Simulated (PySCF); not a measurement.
Choosing a molecule for a target property.

All species are isolated and taken at one optimised geometry, non-relativistic unless stated. Electronic properties by PySCF.

The conformers computed, where there is a choice (atom-mapped SMILES and torsion angles):
- `[CH3:1][S:2][c:3]1[cH:4][c:5]([CH3:6])[cH:7][c:8]([C:9]#[N:10])[cH:11]1`: C1–S2–C3–C4 0°
- `[CH2:1]=[C:2]1[C@@H:3]([C:4](=[O:5])[OH:6])[C@H:7]1[O:8][CH3:9]`: C2–C3–C4–O5 23°, C3–C7–O8–C9 -80°, H–O6–C4–C3 179°
- `[CH3:1][C:2](=[O:3])[N:4]([CH3:5])[CH3:6]`: C1–C2–N4–C5 -176°
- `[CH3:1][CH2:2][O:3][Si@@H:4]([O:5][SiH3:6])[SiH2:7][Cl:8]`: C1–C2–O3–Si4 -158°, C2–O3–Si4–O5 47°, O3–Si4–O5–Si6 60°, O3–Si4–Si7–Cl8 168°
- `[CH2:1]=[CH:2][O:3]/[CH:4]=[C:5](\[CH3:6])[O:7][CH:8]=[O:9]`: C1–C2–O3–C4 -179°, C2–O3–C4–C5 -179°, C4–C5–O7–C8 2°, C5–O7–C8–O9 0°
- `[CH:1]#[C:2][c:3]1[p:4][cH:5][n:6][n:7]1[CH2:8][CH:9]=[CH2:10]`: N6–N7–C8–C9 -95°, N7–C8–C9–C10 -119°

Question: Wanted: dipole moment between 2.7 D and 5 D (PBE0/pcSseg-1) and HOMO energy below -7 eV (PBE0/pcSseg-1), at GFN2-xTB geometries. Which candidate meets both?
A. `CCO[Si@@H](O[SiH3])[SiH2]Cl`
B. `C=CO/C=C(\C)OC=O`
C. `C=C1[C@@H](C(=O)O)[C@H]1OC`
D. `CSC1=CC(C)=CC(C#N)=C1`
E. `CC(=O)N(C)C`

Answer: A. Computed values:
```
                    species  dipole moment  HOMO energy
           C=CO/C=C(\C)OC=O         1.06 D     -6.26 eV
 C=C1[C@@H](C(=O)O)[C@H]1OC         2.36 D     -7.52 eV
CCO[Si@@H](O[SiH3])[SiH2]Cl         3.06 D     -7.85 eV
                CC(=O)N(C)C         3.99 D     -6.85 eV
      CSC1=CC(C)=CC(C#N)=C1         6.26 D     -6.55 eV
```

Question: Wanted: smallest rotational constant between 0.6 GHz and 0.9 GHz (GFN2-xTB) and HOMO–LUMO gap below 7.5 eV (PBE0/pcSseg-1), at GFN2-xTB geometries. Which candidate meets both?
A. `CC(=O)N(C)C`
B. `C#Cc1pcnn1CC=C`
C. `CSC1=CC(C)=CC(C#N)=C1`
D. `OC(=O)[C@@H]1C([C@@H]1OC)=C`

Answer: B. Computed values:
```
                    species  smallest rotational constant  HOMO–LUMO gap
      CSC1=CC(C)=CC(C#N)=C1                     0.449 GHz        5.07 eV
             C#Cc1pcnn1CC=C                     0.702 GHz        5.37 eV
OC(=O)[C@@H]1C([C@@H]1OC)=C                     1.061 GHz        7.08 eV
                CC(=O)N(C)C                     2.129 GHz        7.84 eV
```

Run times: 6 timed runs behind this (PBE0/pcSseg-1 NMR shielding; inputs of 15 to 20 atoms) took 15 s to 2.7 min of wall time each (median 52 s), on one thread of various Arm Neoverse and Intel Xeon processors (where recorded). Some hosts were shared, so the times are rough.
